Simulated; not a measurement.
# Nudged elastic band run: CH6BCl

input.yaml

```yaml
crystal:
  periodic: [false, false, false]
  atoms:
    - { symbol: B, position_ang: [0.021908, 0.147282, 0.277582] }
    - { symbol: C, position_ang: [0.058495, 0.374051, 1.828731] }
    - { symbol: H, position_ang: [-0.874511, 0.136865, 2.353006] }
    - { symbol: H, position_ang: [0.902513, -0.101408, 2.341562] }
    - { symbol: H, position_ang: [0.206052, 1.462447, 1.955029] }
    - { symbol: H, position_ang: [1.038358, 0.017866, -0.341759] }
    - { symbol: H, position_ang: [-1.001444, 0.260769, -0.333359] }
    - { symbol: Cl, position_ang: [-0.31451, -2.741568, 0.398927] }
    - { symbol: H, position_ang: [-0.470861, -2.743107, 1.679879] }
basis:
  gaussian: { orbitals: "6-31G*" }
hamiltonian:
  xc: b3lyp
  dispersion: d4
neb:
  order_check: false
  images: 5
  f_tol: 0.5
  max_iterations: 60
  final_atoms:
    - { symbol: B, position_ang: [-0.074709, -0.62418111, -0.73488269] }
    - { symbol: C, position_ang: [-0.01322882, -0.01192605, 2.62168987] }
    - { symbol: H, position_ang: [-0.88877121, 0.28518787, 3.20432889] }
    - { symbol: H, position_ang: [0.87655531, 0.00667788, 3.25598972] }
    - { symbol: H, position_ang: [0.12173488, 0.68765577, 1.79125648] }
    - { symbol: H, position_ang: [1.02969956, -0.18489114, -0.75525737] }
    - { symbol: H, position_ang: [-1.05582139, 0.04665676, -0.74501028] }
    - { symbol: Cl, position_ang: [-0.26804629, -2.3673238, -0.7156223] }
    - { symbol: H, position_ang: [-0.16141304, -1.02465918, 2.23710569] }
  initial_path:
    images:
      - { positions_ang: [[0.021908, 0.147282, 0.277582], [0.058495, 0.374051, 1.828731], [-0.874511, 0.136865, 2.353006], [0.902513, -0.101408, 2.341562], [0.206052, 1.462447, 1.955029], [1.038358, 0.017866, -0.341759], [-1.001444, 0.260769, -0.333359], [-0.31451, -2.741568, 0.398927], [-0.470861, -2.743107, 1.679879]] }
      - { positions_ang: [[0.0127411, 0.08895763, 0.18220826], [0.0396488, 0.256112, 1.86610638], [-0.91471694, -0.00312949, 2.34293431], [0.85948678, -0.29392744, 2.33626595], [0.21465688, 1.32499938, 2.06510687], [1.033102, -0.00104178, -0.43031621], [-1.01375676, 0.15858885, -0.42199915], [-0.30052103, -2.5084969, 0.50706305], [-0.36464082, -2.20886526, 1.71222854]] }
      - { positions_ang: [[0.00357419, 0.03063327, 0.08683452], [0.0208026, 0.13817301, 1.90348177], [-0.95492288, -0.14312398, 2.33286261], [0.81646056, -0.48644688, 2.3309699], [0.22326177, 1.18755177, 2.17518474], [1.02784599, -0.01994956, -0.51887341], [-1.02606953, 0.05640869, -0.5106393], [-0.28653207, -2.27542579, 0.61519909], [-0.25842063, -1.67462352, 1.74457808]] }
      - { positions_ang: [[-0.00559271, -0.0276911, -0.00853922], [0.00195639, 0.02023401, 1.94085715], [-0.99512882, -0.28311847, 2.32279092], [0.77343434, -0.67896632, 2.32567385], [0.23186665, 1.05010415, 2.2852626], [1.02258999, -0.03885734, -0.60743062], [-1.03838229, -0.04577146, -0.59927945], [-0.2725431, -2.04235469, 0.72333514], [-0.15220045, -1.14038178, 1.77692763]] }
      - { positions_ang: [[-0.02863147, -0.2265211, -0.25065371], [-0.00310535, 0.00951399, 2.16780139], [-0.95967628, -0.09368303, 2.61663691], [0.80780799, -0.45041825, 2.63577914], [0.19515606, 0.92928802, 2.1205939], [1.02495985, -0.08753527, -0.6567062], [-1.04419533, -0.01496205, -0.6478564], [-0.27104416, -2.15067773, 0.24368266], [-0.15527131, -1.10180758, 1.93032032]] }
      - { positions_ang: [[-0.05167024, -0.42535111, -0.4927682], [-0.00816709, -0.00120603, 2.39474563], [-0.92422375, 0.09575242, 2.9104829], [0.84218165, -0.22187019, 2.94588443], [0.15844547, 0.8084719, 1.95592519], [1.0273297, -0.1362132, -0.70598179], [-1.05000836, 0.01584735, -0.69643334], [-0.26954522, -2.25900076, -0.23596982], [-0.15834217, -1.06323338, 2.083713]] }
      - { positions_ang: [[-0.074709, -0.62418111, -0.73488269], [-0.01322882, -0.01192605, 2.62168987], [-0.88877121, 0.28518787, 3.20432889], [0.87655531, 0.00667788, 3.25598972], [0.12173488, 0.68765577, 1.79125648], [1.02969956, -0.18489114, -0.75525737], [-1.05582139, 0.04665676, -0.74501028], [-0.26804629, -2.3673238, -0.7156223], [-0.16141304, -1.02465918, 2.23710569]] }
```

Command:

```bash
$ dft run input.yaml --threads 1 --pin off --max-ram 2048MiB --backend cpu --events-out ev --progress --plain --runs-dir out
```

Output, in part (warnings, iteration lines, the closing report on the highest movable image, with atoms numbered from 0):

```
NEB end point (image 0): max|allowed force component| = 1.426e-2 eV/Å (the criterion of neb.relax_end_points is 1.000e-1)
NEB end point (image 6): max|allowed force component| = 1.676e-2 eV/Å (the criterion of neb.relax_end_points is 1.000e-1)
NEB iter   1: max|band force component| = 8.346e0 eV/Å  barrier→ = 3.5482 eV  barrier← = 4.7348 eV  Δτ_max = 0.1954 Å  (162 SCF iters)
NEB iter   2: max|band force component| = 2.486e0 eV/Å  barrier→ = 1.9476 eV  barrier← = 3.1341 eV  Δτ_max = 0.2000 Å  (130 SCF iters)
NEB iter   3: max|band force component| = 2.118e0 eV/Å  barrier→ = 1.5039 eV  barrier← = 2.6905 eV  Δτ_max = 0.2000 Å  (131 SCF iters)
NEB iter   4: max|band force component| = 1.949e0 eV/Å  barrier→ = 0.9183 eV  barrier← = 2.1049 eV  Δτ_max = 0.2000 Å  (131 SCF iters)
NEB iter   5: max|band force component| = 2.104e0 eV/Å  barrier→ = 0.4710 eV  barrier← = 1.6576 eV  Δτ_max = 0.0995 Å  (129 SCF iters)
NEB iter   6: max|band force component| = 5.534e-1 eV/Å  barrier→ = 0.3917 eV  barrier← = 1.5783 eV  Δτ_max = 0.1985 Å  (124 SCF iters)
NEB iter   7: max|band force component| = 7.075e-1 eV/Å  barrier→ = 0.4003 eV  barrier← = 1.5869 eV  Δτ_max = 0.0998 Å  (122 SCF iters)
NEB iter   8: max|band force component| = 5.767e-1 eV/Å  barrier→ = 0.3793 eV  barrier← = 1.5659 eV  Δτ_max = 0.0661 Å  (123 SCF iters)
NEB iter   9: max|band force component| = 6.921e-1 eV/Å  barrier→ = 0.3816 eV  barrier← = 1.5682 eV  CI = image 2  Δτ_max = 0.1014 Å  (118 SCF iters)
NEB iter  10: max|band force component| = 7.270e-1 eV/Å  barrier→ = 0.4987 eV  barrier← = 1.6853 eV  CI = image 2  Δτ_max = 0.2000 Å  (123 SCF iters)
NEB iter  11: max|band force component| = 8.148e-1 eV/Å  barrier→ = 0.7142 eV  barrier← = 1.9008 eV  CI = image 2  Δτ_max = 0.0985 Å  (125 SCF iters)
NEB iter  12: max|band force component| = 4.546e-1 eV/Å  barrier→ = 0.7508 eV  barrier← = 1.9374 eV  CI = image 2  Δτ_max = 0.0000 Å  (235 SCF iters)
Total energy: -14332.85090571 eV, -526.7225556297 hartree
Atom 0 at    -0.033736    -0.260229     0.235911 Å, force    -0.042311     0.052017     0.322688 eV/Å
Atom 1 at    -0.021156     0.053660     1.922522 Å, force     0.075953    -0.162220     0.112641 eV/Å
Atom 2 at    -0.968192    -0.034151     2.467952 Å, force     0.047747     0.006891    -0.092908 eV/Å
Atom 3 at     0.796191    -0.341407     2.541036 Å, force    -0.015259     0.118668     0.038588 eV/Å
Atom 4 at     0.185347     1.121518     1.799624 Å, force     0.056167     0.123409    -0.105475 eV/Å
Atom 5 at     1.039304    -0.161349    -0.261524 Å, force     0.020961    -0.051424     0.034474 eV/Å
Atom 6 at    -1.030568     0.136926    -0.272674 Å, force    -0.034013    -0.106960     0.031471 eV/Å
Atom 7 at    -0.311493    -2.437273     0.389683 Å, force     0.024175    -0.072228    -0.131299 eV/Å
Atom 8 at    -0.089697    -1.264497     1.337069 Å, force    -0.133419     0.091847    -0.210181 eV/Å
Dipole moment:     0.056538     0.357951     0.404133 e Å
```

The run converged. The threshold of 0.5 eV/Å is loose, so the images may lie well off the minimum-energy path. The order of the point at the top wasn't checked. The orbitals stay closed-shell, which can raise the energy where a bond breaks towards radicals; this wasn't checked here.

Final band (atoms are numbered from 1 in the order of the input):

```json
{"image": "0", "path coordinate (Å)": "0.00", "energy (eV)": "0.00", "B1–C2 (Å)": "1.57", "Cl8–H9 (Å)": "1.29", "B1–Cl8 (Å)": "2.91"}
{"image": "1", "path coordinate (Å)": "0.95", "energy (eV)": "0.09", "B1–C2 (Å)": "1.57", "Cl8–H9 (Å)": "1.29", "B1–Cl8 (Å)": "2.87"}
{"image": "2", "path coordinate (Å)": "1.90", "energy (eV)": "0.75", "B1–C2 (Å)": "1.72", "Cl8–H9 (Å)": "1.52", "B1–Cl8 (Å)": "2.20"}
{"image": "3", "path coordinate (Å)": "2.58", "energy (eV)": "-0.35", "B1–C2 (Å)": "2.12", "Cl8–H9 (Å)": "2.06", "B1–Cl8 (Å)": "1.89"}
{"image": "4", "path coordinate (Å)": "3.27", "energy (eV)": "-0.99", "B1–C2 (Å)": "2.65", "Cl8–H9 (Å)": "2.49", "B1–Cl8 (Å)": "1.78"}
{"image": "5", "path coordinate (Å)": "3.96", "energy (eV)": "-1.16", "B1–C2 (Å)": "3.09", "Cl8–H9 (Å)": "2.93", "B1–Cl8 (Å)": "1.76"}
{"image": "6", "path coordinate (Å)": "4.65", "energy (eV)": "-1.19", "B1–C2 (Å)": "3.41", "Cl8–H9 (Å)": "3.25", "B1–Cl8 (Å)": "1.75"}
```

Time of the run: 2.2 min on 1 thread of Arm Neoverse V1, with other jobs on the host, peak memory 0.12 GiB.
